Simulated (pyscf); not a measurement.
## Four-centre exchange: H₃C–B(CH₃)–CH₃ (SMILES CB(C)C) + HF (SMILES F) -> CH₄ (SMILES C) + H₃C–B(CH₃)–F (SMILES CB(C)F)

Gas phase, singlet surface, charge 0. Bonds broken: C1–B2, F14–H15. Bonds formed: C1–H15, B2–F14. Structures and frequencies: ωB97X-D3(BJ)/def2-SVP in PySCF.

Transition state (Å):

```xyz
15

C      1.0782     0.1986    -0.2721
B     -0.6005     0.6858    -0.1318
C     -1.5921    -0.4849    -0.5311
C     -0.8447     1.6070     1.1351
H      0.9384    -0.4564     0.6017
H      1.8818     0.9024    -0.0030
H      1.3985    -0.4572    -1.0974
H     -1.2963    -1.0111    -1.4527
H     -2.6078    -0.0829    -0.6816
H     -1.6574    -1.2316     0.2789
H     -1.8312     2.0942     1.0623
H     -0.8504     1.0033     2.0589
H     -0.0851     2.3964     1.2522
F     -0.4731     1.7134    -1.4795
H      0.4228     1.1031    -1.1150
```

One imaginary mode, 1126i cm⁻¹; descent along it reached the two sides named.

```
bond     change  reactant side (Å)  saddle  product side
-------  ------  -----------------  ------  ------------
C1–B2    breaks              1.594   1.754           3.3
F14–H15  breaks              0.927   1.144           2.6
C1–H15    forms              2.237   1.399         1.099
B2–F14    forms              2.514   1.700         1.346
```

Electronic energies relative to the separated reactants (kcal/mol):

| level | barrier | reaction energy | reverse barrier |
|---|---|---|---|
| ωB97X-D3(BJ)/def2-TZVP | 17.3 | -38.4 | 55.7 |
| PBE/def2-TZVP | 11.5 | -39.0 | 50.5 |
| r²SCAN/def2-TZVP | 12.6 | -40.2 | 52.8 |
| B3LYP-D3(BJ)/def2-TZVP | 17.9 | -39.8 | 57.8 |
| PBE0-D3(BJ)/def2-TZVP | 14.4 | -37.6 | 52.0 |
| M06-2X/def2-TZVP | 16.7 | -39.7 | 56.4 |
| ωB97M-D3(BJ)/def2-TZVP | 16.6 | -38.8 | 55.4 |
| HF/def2-TZVP | 37.7 | -43.0 | 80.7 |

With ωB97M-D3(BJ)/def2-TZVP energies and thermal terms (ideal gas, 1 atm, RRHO with modes under 100 cm⁻¹ raised to 100, one conformer, R ln 2 for rigid chiral ones), in kcal/mol:

| T (K) | ΔH‡ | ΔG‡ | ΔH | ΔG |
|---|---|---|---|---|
| 298 | 15.9 | 27.5 | -38.0 | -37.6 |
| 600 | 15.5 | 39.5 | -38.9 | -36.8 |
| 900 | 15.6 | 51.5 | -39.6 | -35.6 |
| 1200 | 16.0 | 63.4 | -40.1 | -34.2 |

One saddle was located; it need not be the lowest between these sides.
